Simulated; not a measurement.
# BHO (triplet): inputs that go wrong

2 inputs are run for BHO (triplet) as typed; the log has to tell whether the result can be used and what must change.

Program: an electronic-structure code, Gaussian basis. Level of theory: the settings change from run to run. These are calculated values, not measurements.

5 further runs of the same task are left out: 5 set aside as unsound or not needed.

### 1 The geometry

The geometry is a PBE0/def2-TZVP stationary point (not a proven minimum) of the parent state, kept for this charge and spin.

3 atoms, charge 0, spin multiplicity 3.

Atoms are counted from 1 here; the program's logs count them from 0.

Bond lengths: B1–O2 1.272 Å, O2–H3 0.952 Å. Angles: B1–O2–H3 180.0°.

### 2 Input 1

File in.yaml:

```yaml
crystal:
  periodic: [false, false, false]
  atoms:
    - {symbol: B, position_ang: [0.000000, 0.000000, 1.165459]}
    - {symbol: O, position_ang: [0.000000, 0.000000, -0.106612]}
    - {symbol: H, position_ang: [0.000000, 0.000000, -1.058847]}
basis:
  gaussian: {orbitals: 6-31G}
magnetization: {spin_polarized: false, initial_magnetization: 2}
correlation: {method: fic_mrcisd_q, electrons: valence, active_space: {window: {electrons: 4, orbitals: 4}, states: [{multiplicity: 3, weights: [0]}]}}
```

Run with:

```console
> dft run in.yaml --threads 1 --pin off --events-out ev --progress --plain --max-ram 2393MiB
```

Output:

```text
Error: set 0 asks for 1 states and needs as many positive weights; it has [0.0]
```

Run time: 0.03 s. Hardware: 1 thread of AMD EPYC 7B13, shared host.

**Diagnosis.** The run was refused. The list of states asked for (weights, spin or count) can't be met. Cure: mend what the message names.

### 3 Input 2

File in.yaml:

```yaml
crystal:
  periodic: [false, false, false]
  atoms:
    - {symbol: B, position_ang: [0.000000, 0.000000, 1.165459]}
    - {symbol: O, position_ang: [0.000000, 0.000000, -0.106612]}
    - {symbol: H, position_ang: [0.000000, 0.000000, -1.058847]}
basis:
  gaussian: {orbitals: def2-SVPD}
magnetization: {spin_polarized: false, initial_magnetization: 2}
correlation: {method: afqmc, electrons: valence}
output: {forces: true}
```

The command is unchanged.

Output:

```text
Error: YAML parse error: error: line 10 column 23: unknown variant `afqmc`, expected one of mp2, rpa, ccsd, ccsd_t, bccd, bccd_t, ccsdt, ccsdt_q, ccsdt_q_b, ccsdtq, fci, sc_nevpt2, fic_nevpt4_sd, fic_mrcisd_q, fic_mrcisd_q_relaxed
  --> <input>:10:23
   |
 8 |   gaussian: {orbitals: def2-SVPD}
 9 | magnetization: {spin_polarized: false, initial_magnetization: 2}
10 | correlation: {method: afqmc, electrons: valence}
   |                       ^ unknown variant `afqmc`, expected one of mp2, rpa, ccsd, ccsd_t, bccd, bccd_t, ccsdt, ccsdt_q, ccsdt_q_b, ccsdtq, fci, sc_nevpt2, fic_nevpt4_sd, fic_mrcisd_q, fic_mrcisd_q_relaxed
11 | output: {forces: true}
   |
```

Run time: 0.03 s. Hardware: 1 thread of AMD EPYC 7B13, shared host.

**Diagnosis.** The run was refused. The method's name isn't one that the program knows. Cure: name one from the list in the message.

### 4 How the runs ended

```
input                level    ended                                                               cause    time
    1  MRCISD+Q(4,4)/6-31G  refused  the list of states asked for (weights, spin or count) can't be met  0.03 s
    2    'afqmc'/def2-SVPD  refused                  the method's name isn't one that the program knows  0.03 s
```

2 refused.
